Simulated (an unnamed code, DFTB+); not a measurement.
## Redistribution: C2H3N + CH4S → C2H2S + CH5N

Species: C2H3N `C#CN`, singlet; CH4S (methanethiol) `CS`, singlet; C2H2S (ethynethiol) `C#CS`, singlet; CH5N (methylamine) `CN`, singlet. The partners trade NH2 for SH; both sit on C, so the bond types are kept.

Shapes, held fixed at every level: PBE0-D4/def2-TZVP. Programs: unnamed code, DFTB+ 25.1. The zero-point and thermal change to 298 K, harmonic and unscaled (PBE0-D4/def2-TZVP), is +2.1 kJ/mol.

(1) Estimate ΔH(298 K) of this reaction.

## Answers

(1) The highest level, CCSD(T)/CBS estimate, gives ΔH(298 K) = +13.3 kJ/mol; the levels span -7.0 to +24.8. They disagree on the sign: 7 of 8 are positive. The column of differences is taken from that level and isn't an error. No measured value is set beside it here. The CBS estimate extrapolates MP2 from def2-TZVPP and def2-QZVPP and adds CCSD(T) − MP2 in the triple-zeta set, cores frozen. Core time is wall time times threads, on shared x86 and Arm servers, and rough.

```json
{"level": "DFTB2", "kind": "semi-empirical", "ΔH(298 K) (kJ/mol)": "-7.0", "less CCSD(T)/CBS estimate": "-20.3", "core time (sum over the molecules)": "–"}
{"level": "HF/def2-TZVPP", "kind": "Hartree–Fock", "ΔH(298 K) (kJ/mol)": "+21.8", "less CCSD(T)/CBS estimate": "+8.5", "core time (sum over the molecules)": "–"}
{"level": "SPW92/def2-TZVPP", "kind": "LDA", "ΔH(298 K) (kJ/mol)": "+24.8", "less CCSD(T)/CBS estimate": "+11.5", "core time (sum over the molecules)": "4.5 s"}
{"level": "PBE-D4/def2-TZVPP", "kind": "GGA", "ΔH(298 K) (kJ/mol)": "+18.9", "less CCSD(T)/CBS estimate": "+5.6", "core time (sum over the molecules)": "9.1 s"}
{"level": "r2SCAN0-D4/def2-TZVPP", "kind": "global hybrid", "ΔH(298 K) (kJ/mol)": "+21.0", "less CCSD(T)/CBS estimate": "+7.7", "core time (sum over the molecules)": "16 s"}
{"level": "wB97X-V/def2-TZVPP", "kind": "range-separated hybrid", "ΔH(298 K) (kJ/mol)": "+19.9", "less CCSD(T)/CBS estimate": "+6.6", "core time (sum over the molecules)": "26 s"}
{"level": "MP2/def2-TZVPP", "kind": "perturbation theory", "ΔH(298 K) (kJ/mol)": "+11.3", "less CCSD(T)/CBS estimate": "-2.0", "core time (sum over the molecules)": "–"}
{"level": "CCSD(T)/CBS estimate", "kind": "coupled cluster or CI", "ΔH(298 K) (kJ/mol)": "+13.3", "less CCSD(T)/CBS estimate": "0.0", "core time (sum over the molecules)": "11 min"}
```

Time and hardware: 28 of the runs behind this (inputs of 5 to 7 atoms), on 1 to 4 threads of various AMD EPYC and Intel Xeon processors (where recorded). Of these: r2SCAN0-D4/def2-TZVPP single point in the unnamed code (4 runs), 0.6 to 3.4 s each on 2 to 4 threads; wB97X-V/def2-TZVPP single point in the unnamed code (4 runs), 0.9 to 5.5 s each on 2 to 4 threads; PBE0-D4/def2-TZVP vibrational analysis in the unnamed code (4 runs), 7.5 to 43 s each on 2 to 4 threads. Each time covers all that its run computed. Some hosts were shared, and the unnamed code was a development build.
